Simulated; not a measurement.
in.yaml

```yaml
crystal:
  periodic: [false, false, false]
  atoms:
    - {symbol: Si, position_ang: [-0.012328, -0.478417, 0.017287]}
    - {symbol: O, position_ang: [-0.013161, 0.390254, -1.300409]}
    - {symbol: O, position_ang: [0.034803, 0.449564, 1.270064]}
basis:
  gaussian: {orbitals: cc-pVDZ}
magnetization: {spin_polarized: false, initial_magnetization: 2}
correlation: {active_space: {window: {electrons: 8, orbitals: 5}}}
```

```sh
$ dft run in.yaml --threads 1 --pin off --events-out ev --progress --plain --max-ram 2393MiB
```

The program prints:

```
443 factors; integrals over basis functions are off by at most 3.6e-4 eV
mean field evaluation 1: about -11930.2472 eV, gradient 3.3e1 eV
mean field evaluation 2: about -11930.2937 eV, gradient 3.3e1 eV
mean field evaluation 4: about -11933.3478 eV, gradient 3.4e0 eV
mean field evaluation 8: about -11934.0195 eV, gradient 2.1e0 eV
mean field evaluation 16: about -11934.0358 eV, gradient 3.1e0 eV
mean field evaluation 32: about -11933.9980 eV, gradient 2.5e0 eV
mean field evaluation 64: about -11933.8539 eV, gradient 5.2e0 eV
mean field evaluation 96: about -11934.0553 eV, gradient 1.5e0 eV
mean field -11934.41329480 eV, -438.5815991480 hartree, gradient 1.9e-6 eV, S^2 2.000000; 10 other end points of the search recorded, 0 dependent functions left out
reference -11934.41329480 eV, -438.5815991480 hartree; 16, 14 occupied and 30, 32 virtual orbitals, 443 factors
state -11934.49706699 eV, -438.5846777193 hartree
Total energy: -11934.49706699 eV, -438.5846777193 hartree
```

Natural occupations: 2.0000 1.9835 1.9835 1.0165 1.0165.

Ran on 1 thread of Arm Neoverse V2, shared host: 2.9 s wall, 0.08 GiB peak host memory.
